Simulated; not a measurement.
Job for the program: R-CCSD(T)/aug-cc-pVDZ on C2H4 (SMILES C=C) with ghost functions, monomers drawn apart or pushed together.

Input:
```yaml
crystal:
  periodic: [false, false, false]
  atoms:
    - {symbol: C, position_ang: [-0.30346475, 0.63998212, -0.06601888]}
    - {symbol: C, position_ang: [0.10920536, -0.61537879, 0.03457647]}
    - {symbol: H, position_ang: [-1.34818959, 0.88666125, -0.21210950]}
    - {symbol: H, position_ang: [0.38531656, 1.47332030, -0.00289293]}
    - {symbol: H, position_ang: [1.15309053, -0.86200671, 0.18418310]}
    - {symbol: H, position_ang: [-0.58039115, -1.44876279, -0.02491021]}
basis:
  gaussian:
    orbitals: aug-cc-pVDZ
    ghost_atoms:
      - {symbol: Se, position_ang: [0.32122570, 0.40506639, 3.09123879]}
      - {symbol: H, position_ang: [-1.04732607, -0.05742261, 2.83158245]}
      - {symbol: H, position_ang: [0.07625943, 0.44864868, 4.54368318]}
magnetization: {spin_polarized: false}
correlation: {method: ccsd_t, electrons: outside_noble_gas}
scf: {lower_state_search: off}
```

Program output:

```
WARN dft: RAYON_NUM_THREADS=1 ignored (pool sized by the plan → 1); use --threads N
Functional definition: HF
these checks for a lower state are left out or cut short: stability, starts, cluster_reference, orbital_swaps, neighbouring_geometries, increment
integrals: 0.28 GiB planned
1185 factors; integrals over basis functions are off by at most 1.5e-3 eV
mean field: 0.27 GiB planned
mean field evaluation 1: about -2121.8880 eV, gradient 2.6e1 eV
mean field evaluation 2: about -2121.8881 eV, gradient 2.6e1 eV
mean field evaluation 4: about -2123.6694 eV, gradient 1.9e0 eV
mean field evaluation 8: about -2123.6834 eV, gradient 9.0e-5 eV
mean field -2123.68342759 eV, -78.0439264796 hartree, gradient 1.6e-6 eV, S^2 0.000000; 0 other end points of the search recorded, 0 dependent functions left out
2 core orbitals not correlated
reference -2123.68342759 eV, -78.0439264796 hartree; 6, 6 occupied and 128, 128 virtual orbitals, 1185 factors
second order -7.75227802 eV of doubles, -0.00000000 eV of singles
coupled cluster: 0.81 GiB planned
cycle   1  -8.25592229 eV  change   -5.0e-1 eV  update   6.0e-2
cycle   2  -8.50795515 eV  change   -2.5e-1 eV  update   2.2e-2
cycle   3  -8.54363879 eV  change   -3.6e-2 eV  update   8.0e-3
cycle   4  -8.54446681 eV  change   -8.3e-4 eV  update   2.5e-3
cycle   5  -8.54457174 eV  change   -1.0e-4 eV  update   5.7e-4
cycle   6  -8.54457985 eV  change   -8.1e-6 eV  update   1.7e-4
cycle   7  -8.54459223 eV  change   -1.2e-5 eV  update   3.8e-5
cycle   8  -8.54460154 eV  change   -9.3e-6 eV  update   1.1e-5
perturbative correction -0.30301790 eV, -0.0111357024 hartree
Total energy: -2132.53104703 eV, -78.3690704970 hartree
Checks for a lower state left out: stability, starts, cluster_reference, orbital_swaps, neighbouring_geometries, increment
```

The run converged.

Cost: very roughly 10 core-seconds.
